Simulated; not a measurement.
The input, for the program:

```yaml
crystal:
  periodic: [false, false, false]
  atoms:
    - {symbol: Sn, position_ang: [-0.003141, 0.003137, 0.003097]}
    - {symbol: H, position_ang: [0.975636, 0.990303, 0.988226]}
    - {symbol: H, position_ang: [-0.992113, -0.976732, 0.985323]}
    - {symbol: H, position_ang: [-0.981535, 0.983352, -0.989325]}
    - {symbol: H, position_ang: [1.367925, -1.366430, -1.349024]}
basis:
  gaussian: {orbitals: def2-TZVPP}
magnetization: {spin_polarized: true, initial_magnetization: 0}
correlation: {method: ccsd_t, electrons: outside_noble_gas}
output: {forces: true}
```

```sh
$ dft run in.yaml --threads 2 --pin off --events-out ev --progress --plain --max-ram 16896MiB --backend cuda --devices 0, --max-vram 18GiB
```

Task: Roughly how long does this take on 2 threads of AMD EPYC 7R13 with a shared H100 80 GB, shared host, and how much host memory?

Result: 3.9 s wall and 1 GiB.

```
757 factors; integrals over basis functions are off by at most 1.2e-3 eV
mean field evaluation 1: about -5865.9061 eV, gradient 7.2e0 eV
mean field evaluation 2: about -5865.9077 eV, gradient 7.1e0 eV
mean field evaluation 4: about -5866.4376 eV, gradient 1.0e0 eV
mean field evaluation 8: about -5866.4435 eV, gradient 5.1e-4 eV
mean field evaluation 16: about -5866.4477 eV, gradient 1.6e-1 eV
mean field evaluation 32: about -5866.4434 eV, gradient 1.5e-1 eV
mean field -5866.44984381 eV, -215.5880553375 hartree, gradient 2.0e-6 eV, S^2 0.094742; 4 other end points of the search recorded, 0 dependent functions left out
determinant -5866.44984381 eV, -215.5880553375 hartree, with singles and doubles -5871.02707538 eV, -215.7562654952 hartree
determinant -5866.44351453 eV, -215.5878227409 hartree, with singles and doubles -5871.04483862 eV, -215.7569182821 hartree
determinant -5866.44984381 eV, -215.5880553375 hartree, with singles and doubles -5870.89918098 eV, -215.7515654627 hartree
determinant -5866.44351453 eV, -215.5878227409 hartree, with singles and doubles -5870.90330124 eV, -215.7517168793 hartree
9 core orbitals not correlated: weight in the atoms' cores, before any rotation towards them, 0.998 or more for the frozen orbitals, at most 0.001 for the correlated occupied ones
reference -5866.44351453 eV, -215.5878227409 hartree; 4, 4 occupied and 93, 93 virtual orbitals, 757 factors
second order -3.54230701 eV of doubles, -0.00000000 eV of singles
cycle   1  -4.45978714 eV  change   -4.3e-7 eV  update   7.3e-7
perturbative correction -0.10863693 eV, -0.0039923334 hartree
the calculation of the forces begins
Total energy: -5871.01193860 eV, -215.7557092286 hartree
Atom 0 at    -0.003141     0.003137     0.003097 Å, force     1.423379    -1.421824    -1.403706 eV/Å
Atom 1 at     0.975636     0.990303     0.988226 Å, force     0.218095     0.057433     0.058176 eV/Å
Atom 2 at    -0.992113    -0.976732     0.985323 Å, force    -0.057598    -0.218160     0.057770 eV/Å
Atom 3 at    -0.981535     0.983352    -0.989325 Å, force    -0.056117     0.056460    -0.218891 eV/Å
Atom 4 at     1.367925    -1.366430    -1.349024 Å, force    -1.527760     1.526091     1.506650 eV/Å
Dipole moment:    -0.132830     0.132685     0.130994 e Å
```

Forces (eV/Å):
```
Sn   1.423 -1.422 -1.404
H    0.218  0.057  0.058
H   -0.058 -0.218  0.058
H   -0.056  0.056 -0.219
H   -1.528  1.526  1.507
```
